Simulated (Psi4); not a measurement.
# C3H2O− (SMILES [O-][C]1C=C1) at UCAM-B3LYP/def2-SVP (sweep point 2)

Aim: the vertical doublet–quartet gap of C3H2O− at UCAM-B3LYP/def2-SVP (sweep point 2), from 2 runs. Input form: a Python script.

The calculation is run with Psi4 1.11.

**1. The structure to begin with**

C3H2O−: 6 atoms, total charge -1, spin state doublet. SMILES: `[O-][C]1C=C1`. Geometry: relaxed at GFN2-xTB.

Bond lengths: O1–C2 1.238 Å, C2–C3 1.412 Å, C2–C4 1.410 Å, C3–C4 1.485 Å, C3–H5 1.094 Å, C4–H6 1.093 Å. Angles: O1–C2–C3 148.2°, O1–C2–C4 148.2°, C3–C2–C4 63.5°, C2–C3–C4 58.2°, C2–C4–C3 58.3°, C2–C3–H5 130.6°, C4–C3–H5 131.6°, C2–C4–H6 130.9°, C3–C4–H6 131.9°.

**2. A single-point energy at UCAM-B3LYP/def2-SVP (sweep point 2)**

Contents of job.py:

```python
import psi4

psi4.set_memory(1600000000)
psi4.set_num_threads(1)
psi4.core.set_output_file('c3h2o.out', False)

molecule = psi4.geometry("""
-1 2
O      0.414620    -1.583530     1.109650
C      0.070660    -0.676800     0.340290
C      0.291900     0.022300    -0.866390
C     -0.838520     0.357820     0.037090
H      1.152460     0.608270    -1.201790
H     -1.091120     1.271950     0.581150
symmetry c1
""")

options = {'reference': 'uks', 'puream': True, 'scf_type': 'pk', 'dft_radial_points': 99, 'dft_spherical_points': 590, 'maxiter': 100}
psi4.set_options(options)

E = psi4.energy("cam-b3lyp/def2-SVP")
print(f'total energy {E:.8f} hartree = {E * 27.211386:.5f} eV')
for k, v in sorted(psi4.core.scalar_variables().items()):
    print(f'{k:45s} {v:18.10f}')
```

Run with:

```bash
$ python job.py
```

c3h2o.out:

```text
[...]
  Running in c1 symmetry.
[...]
  Nuclear repulsion =   94.329176077235644
[...]
  Multiplicity = 2
[...]
  Nalpha       = 15
  Nbeta        = 14
[...]
    Number of basis functions: 66
[...]
   @UKS iter   1:  -190.14322212918970   -3.09165e-01   1.03127e-02 DIIS/ADIIS
[...]
   @UKS iter  10:  -190.38563328037512   -1.10008e-07   8.32431e-07 DIIS
[...]
   @S^2 Observed:                7.705844476E-01
[...]
    Orbital Energies [Eh]
    ---------------------
    Alpha Occupied:
       1A    -18.939083     2A    -10.105230     3A    -10.027533
       4A    -10.027420     5A     -0.841950     6A     -0.700462
       7A     -0.422123     8A     -0.370047     9A     -0.289647
      10A     -0.243438    11A     -0.238578    12A     -0.162512
      13A     -0.105899    14A     -0.065820    15A      0.016743
    Alpha Virtual:
      16A      0.289211    17A      0.343976    18A      0.351050
      19A      0.461776    20A      0.467640    21A      0.530055
      22A      0.631764    23A      0.707154    24A      0.722271
      25A      0.769277    26A      0.790147    27A      0.796551
[...]
  @UKS Final Energy:  -190.38563328037512
   => Energetics <=
    Nuclear Repulsion Energy =             94.3291760772356440
    One-Electron Energy =                -451.6734254609148138
    Two-Electron Energy =                 185.7060161120689372
    DFT Exchange-Correlation Energy =     -18.7474000087648669
    Empirical Dispersion Energy =           0.0000000000000000
    VV10 Nonlocal Energy =                  0.0000000000000000
    Total Energy =                       -190.3856332803751172
[...]
 Multipole Moments:
 ------------------------------------------------------------------------------------
     Multipole            Electronic (a.u.)      Nuclear  (a.u.)        Total (a.u.)
 ------------------------------------------------------------------------------------
 L = 1.  Multiply by 2.5417464519 to convert [e a0] to [Debye]
 Dipole X            :          0.2474801            0.0253159            0.2727960
 Dipole Y            :         -2.2421423            2.6945073            0.4523650
 Dipole Z            :          1.1492214           -0.9682148            0.1810065
 Magnitude           :                                                    0.5584041
[...]
```

Standard output:

```text
total energy -190.38563328 hartree = -5180.65696 eV
CURRENT ENERGY                                   -190.3856332804
CURRENT REFERENCE ENERGY                         -190.3856332804
DD SOLVATION ENERGY                                 0.0000000000
DFT FUNCTIONAL TOTAL ENERGY                      -190.3856332804
DFT TOTAL ENERGY                                 -190.3856332804
DFT VV10 ENERGY                                     0.0000000000
DFT XC ENERGY                                     -18.7474000088
GRID ELECTRONS ALPHA                               15.0000000785
GRID ELECTRONS BETA                                13.9999999907
GRID ELECTRONS TOTAL                               29.0000000692
NUCLEAR REPULSION ENERGY                           94.3291760772
ONE-ELECTRON ENERGY                              -451.6734254609
PCM POLARIZATION ENERGY                             0.0000000000
PE ENERGY                                           0.0000000000
SCF ITERATION ENERGY                             -190.3856332804
SCF ITERATIONS                                     10.0000000000
SCF TOTAL ENERGY                                 -190.3856332804
TWO-ELECTRON ENERGY                               185.7060161121
XC GRID RADIAL POINTS                              99.0000000000
XC GRID SPHERICAL POINTS                          590.0000000000
XC GRID TOTAL POINTS                           332432.0000000000
```

It took 16 s on 1 thread of Intel Xeon Platinum 8375C at 2.90GHz (Ice Lake), shared host; peak memory 0.84 GiB.

**3. The quartet, same level**

Contents of run.py:

```python
import psi4

psi4.set_memory(1600000000)
psi4.set_num_threads(1)
psi4.core.set_output_file('psi4.out', False)

mol = psi4.geometry("""
-1 4
O      0.414620    -1.583530     1.109650
C      0.070660    -0.676800     0.340290
C      0.291900     0.022300    -0.866390
C     -0.838520     0.357820     0.037090
H      1.152460     0.608270    -1.201790
H     -1.091120     1.271950     0.581150
symmetry c1
""")

psi4.set_options({
    'basis': 'def2-SVP',
    'reference': 'uks',
    'puream': True,
    'scf_type': 'pk',
    'dft_radial_points': 99,
    'dft_spherical_points': 590,
    'maxiter': 100,
})

e_tot = psi4.energy("cam-b3lyp", molecule=mol)
print('E =', round(e_tot, 9))
for k, v in sorted(psi4.core.scalar_variables().items()):
    print(f'{k:45s} {v:18.10f}')
```

Run with:

```bash
$ python run.py
```

psi4.out:

```text
[...]
  Running in c1 symmetry.
[...]
  Nuclear repulsion =   94.329176077235644
[...]
  Multiplicity = 4
[...]
  Nalpha       = 16
  Nbeta        = 13
[...]
    Number of basis functions: 66
[...]
   @UKS iter   1:  -189.99875030323830   -1.64693e-01   9.07625e-03 ADIIS/DIIS
[...]
   @UKS iter  11:  -190.21718962483027   -1.58237e-08   8.44311e-07 DIIS
[...]
   @S^2 Observed:                3.762184562E+00
[...]
    Orbital Energies [Eh]
    ---------------------
    Alpha Occupied:
       1A    -19.018675     2A    -10.054701     3A    -10.043359
       4A    -10.043248     5A     -0.902906     6A     -0.712387
       7A     -0.430653     8A     -0.382119     9A     -0.339616
      10A     -0.290838    11A     -0.278055    12A     -0.186283
      13A     -0.141153    14A     -0.130734    15A      0.008499
      16A      0.108402
    Alpha Virtual:
      17A      0.332210    18A      0.345021    19A      0.446916
      20A      0.459201    21A      0.527226    22A      0.613511
      23A      0.704734    24A      0.721637    25A      0.764921
[...]
  @UKS Final Energy:  -190.21718962483027
   => Energetics <=
    Nuclear Repulsion Energy =             94.3291760772356440
    One-Electron Energy =                -451.1143879038041860
    Two-Electron Energy =                 185.3089135905210583
    DFT Exchange-Correlation Energy =     -18.7408913887827531
    Empirical Dispersion Energy =           0.0000000000000000
    VV10 Nonlocal Energy =                  0.0000000000000000
    Total Energy =                       -190.2171896248302687
[...]
 Multipole Moments:
 ------------------------------------------------------------------------------------
     Multipole            Electronic (a.u.)      Nuclear  (a.u.)        Total (a.u.)
 ------------------------------------------------------------------------------------
 L = 1.  Multiply by 2.5417464519 to convert [e a0] to [Debye]
 Dipole X            :          0.3462532            0.0253159            0.3715691
 Dipole Y            :         -2.8435500            2.6945073           -0.1490427
 Dipole Z            :          1.4928804           -0.9682148            0.5246655
 Magnitude           :                                                    0.6599631
[...]
```

The script printed:

```text
E = -190.217189625
CURRENT ENERGY                                   -190.2171896248
CURRENT REFERENCE ENERGY                         -190.2171896248
DD SOLVATION ENERGY                                 0.0000000000
DFT FUNCTIONAL TOTAL ENERGY                      -190.2171896248
DFT TOTAL ENERGY                                 -190.2171896248
DFT VV10 ENERGY                                     0.0000000000
DFT XC ENERGY                                     -18.7408913888
GRID ELECTRONS ALPHA                               16.0000000180
GRID ELECTRONS BETA                                12.9999999869
GRID ELECTRONS TOTAL                               29.0000000049
NUCLEAR REPULSION ENERGY                           94.3291760772
ONE-ELECTRON ENERGY                              -451.1143879038
PCM POLARIZATION ENERGY                             0.0000000000
PE ENERGY                                           0.0000000000
SCF ITERATION ENERGY                             -190.2171896248
SCF ITERATIONS                                     11.0000000000
SCF TOTAL ENERGY                                 -190.2171896248
TWO-ELECTRON ENERGY                               185.3089135905
XC GRID RADIAL POINTS                              99.0000000000
XC GRID SPHERICAL POINTS                          590.0000000000
XC GRID TOTAL POINTS                           332432.0000000000
```

It took 17 s on 1 thread of Intel Xeon Platinum 8375C at 2.90GHz (Ice Lake), shared host; peak memory 0.84 GiB.

**4. Summary of results**

At UCAM-B3LYP/def2-SVP (sweep point 2):

```
                                        quantity          value
                           doublet: total energy  -190.38563 Eh
     doublet: HOMO energy (highest over α and β)        0.46 eV
      doublet: LUMO energy (lowest over α and β)        6.79 eV
                                   doublet: ⟨S²⟩          0.771
                           quartet: total energy  -190.21719 Eh
     quartet: HOMO energy (highest over α and β)        2.95 eV
      quartet: LUMO energy (lowest over α and β)        3.45 eV
                                   quartet: ⟨S²⟩          3.762
vertical energy of the quartet above the doublet       4.584 eV
```

What this shows: At this shape the quartet lies 4.58 eV (106 kcal/mol) above the doublet. For an anion a state so high probably lies above electron detachment. The HOMO (doublet) lies at positive energy, 0.46 eV; only total energies tell whether the electron is bound. The HOMO (quartet) lies at positive energy, 2.95 eV; only total energies tell whether the electron is bound.
